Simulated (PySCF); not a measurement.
# SiH4O (silanol): PBE/STO-3G

What is the vertical singlet–triplet gap of SiH4O (silanol) at PBE/STO-3G? 

The calculation is run with PySCF 2.14.0.

5 further runs of the same task are left out: 5 set aside as unsound or not needed.

## 1. The system as given

SiH4O has 6 atoms, charge 0, and is taken as a singlet. SMILES: `O[SiH3]`. Geometry: relaxed at PBE0-D4/def2-TZVP.

Bond lengths: O1–Si2 1.648 Å, O1–H3 0.957 Å, Si2–H4 1.489 Å, Si2–H5 1.481 Å, Si2–H6 1.489 Å. Angles: O1–Si2–H4 111.7°, O1–Si2–H5 105.9°, O1–Si2–H6 111.7°, Si2–O1–H3 117.9°, H4–Si2–H5 109.9°, H4–Si2–H6 107.9°, H5–Si2–H6 109.9°.

## 2. The energy at PBE/STO-3G

run.py

```python
# O[SiH3]
from pyscf import gto, dft

system = gto.Mole()
system.atom = '''
O        0.636700      -1.030300       0.419000
Si      -0.035700       0.346500      -0.187000
H        0.069100      -1.629200       0.904700
H       -1.128300       0.045700      -1.152800
H        1.060500       1.064900      -0.875600
H       -0.602300       1.202400       0.891700
'''
system.max_memory = 1860
system.verbose = 4
system.spin = 0
system.basis = 'sto-3g'
system.build()

mf = dft.RKS(system)
mf.xc = 'pbe'
mf.conv_tol = 1e-10
mf.grids.level = 5
mf.kernel()
if not mf.converged:
    mf = mf.newton().run(mf.mo_coeff, mf.mo_occ)

e_tot = mf.e_tot
print('E = %.10f Eh' % e_tot)
```

The run is started by

```console
$ OMP_NUM_THREADS=1 python run.py
```

Standard output:

```text
PySCF version 2.14.0

[... 75 lines left out ...]
converged SCF energy = -362.433764111546
E = -362.4337641115 Eh
```

It took 3.9 s on 1 thread of Intel Xeon Platinum 8259CL at 2.50GHz (Skylake/Cascade Lake), shared host; peak memory 0.19 GiB.

## 3. The triplet

calc.py

```python
from pyscf import gto, dft

molecule = gto.Mole()
molecule.atom = '''
O      1.203189    -1.946985     0.791795
Si    -0.067463     0.654790    -0.353379
H      0.130580    -3.078742     1.709635
H     -2.132178     0.086360    -2.178476
H      2.004055     2.012369    -1.654644
H     -1.138182     2.272207     1.685069
'''
molecule.verbose = 4
molecule.charge = 0
molecule.spin = 2
molecule.basis = 'sto-3g'
molecule.max_memory = 1860
molecule.unit = 'bohr'
molecule.build()

mf = dft.UKS(molecule, xc='pbe')
mf.grids.level = 5
mf.conv_tol = 1e-10
mf.kernel()
if not mf.converged:
    mf = mf.newton().run(mf.mo_coeff, mf.mo_occ)

e_final = mf.e_tot
print(f'total energy: {e_final:.8f} hartree')
```

The run is started by

```console
$ OMP_NUM_THREADS=1 python calc.py
```

Standard output:

```text
PySCF version 2.14.0

[... 64 lines left out ...]
[... the frontier-level lines of each cycle are left out ...]
[... 11 lines left out ...]
[... 11 lines left out ...]
[... 11 lines left out ...]
[... 11 lines left out ...]
[... 5 lines left out ...]

cycle= 11 E= -362.112950899829  delta_E= -1.14e-08  |g|= 1.63e-05  |ddm|= 0.000436


cycle= 12 E= -362.112950900323  delta_E= -4.94e-10  |g|= 2.77e-06  |ddm|= 0.000108


cycle= 13 E= -362.112950900333  delta_E= -1.03e-11  |g|= 6.31e-07  |ddm|= 1.59e-05


Extra cycle  E= -362.112950900333  delta_E= 5.68e-13  |g|= 9.14e-07  |ddm|= 7.72e-06
converged SCF energy = -362.112950900333  <S^2> = 2.0005944  2S+1 = 3.0003962
total energy: -362.11295090 hartree
```

It took 11 s on 1 thread of Intel Xeon Platinum 8259CL at 2.50GHz (Skylake/Cascade Lake), shared host; peak memory 0.21 GiB.

## 4. Results

Level: PBE/STO-3G.

| quantity | value |
| --- | --- |
| singlet: total energy | -362.43376 Eh |
| singlet: dipole moment | 1.14 D |
| singlet: HOMO energy | -2.28 eV |
| singlet: LUMO energy | 6.27 eV |
| singlet: HOMO–LUMO gap | 8.54 eV |
| triplet: total energy | -362.11295 Eh |
| triplet: dipole moment | 1.11 D |
| triplet: ⟨S²⟩ | 2.001 |
| vertical energy of the triplet above the singlet | 8.730 eV |

**Reading.** At this shape the triplet lies 8.73 eV (842 kJ/mol) above the singlet. In a minimal basis such a difference can be off by several eV, whatever the method. Mulliken charges (singlet) run from -0.42 on O1 to +0.61 on Si2.
